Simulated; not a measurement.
## What each rung costs, and what it gives

The pair of CO (SMILES [C-]#[O+], atoms 1–2) and CH$_{3}$Cl (SMILES CCl, atoms 3–7), both closed shells, in one local arrangement (a lower one may exist), relaxed at PBE0-D4/def2-TZVP:

| atom | x (Å) | y (Å) | z (Å) |
| --- | --- | --- | --- |
| C1 | -0.3634 | -0.1009 | -2.4049 |
| O2 | 0.2981 | 0.1079 | -3.2881 |
| C3 | -0.1163 | -0.0415 | 1.1995 |
| Cl4 | 1.4296 | 0.4378 | 0.4727 |
| H5 | -0.8188 | -0.2541 | 0.3972 |
| H6 | -0.4772 | 0.7785 | 1.8157 |
| H7 | 0.0481 | -0.9276 | 1.8079 |

Interaction energies are counterpoise-corrected; the time is that of the whole pair.

Basis: as named in each row; cores frozen in the correlated methods. B3LYP uses VWN-RPA correlation. Extrapolation: Hartree–Fock as exp(−7.88 √X), correlation as X^−2.97.

Times are rough, for one single point on 4 threads of a shared host (Intel Xeon Platinum 8488C).

The estimate by CCSD(T) at an estimated basis limit (MP2 extrapolated from triple and quadruple zeta, plus CCSD(T) − MP2 in triple zeta) is -1.27 kcal/mol.

```csv
method,basis,time (s),interaction energy (kcal/mol),method less estimate
HF,STO-3G,under 1,-0.37,0.90
PBE-D4,STO-3G,under 1,-1.65,-0.39
SPW92,def2-SVP,under 1,-2.53,-1.26
PBE-D4,def2-SVP,under 1,-1.70,-0.43
B3LYP-D4,6-31G,under 1,-1.58,-0.32
PBE0-D4,def2-SVP,under 1,-1.55,-0.28
CCSD(T),def2-SVP,under 1,-0.42,0.85
revPBE-D4,def2-TZVPPD,under 1,-1.11,0.16
BLYP-D4,def2-TZVPPD,1,-1.14,0.13
PBE-D4,def2-TZVPPD,1,-1.60,-0.33
wB97M-V,def2-SVP,1,-1.34,-0.08
B3LYP-D4,def2-TZVPPD,1,-1.24,0.03
r2SCAN-D4,def2-TZVPPD,2,-1.21,0.06
PBE0-D4,def2-TZVPPD,2,-1.42,-0.15
HSE06-D4,def2-TZVPPD,2,-1.43,-0.16
B2PLYP,def2-TZVPPD,2,-0.60,0.67
wB97X-V,def2-TZVPPD,3,-1.33,-0.07
B97M-V,def2-TZVPPD,3,-1.46,-0.19
wB97M-V,def2-TZVPPD,3,-1.30,-0.03
MP2,def2-QZVPPD,7,-1.32,-0.05
CCSD(T),def2-TZVPPD,25,-1.03,0.24
```

T1 diagnostic: at most 0.020.
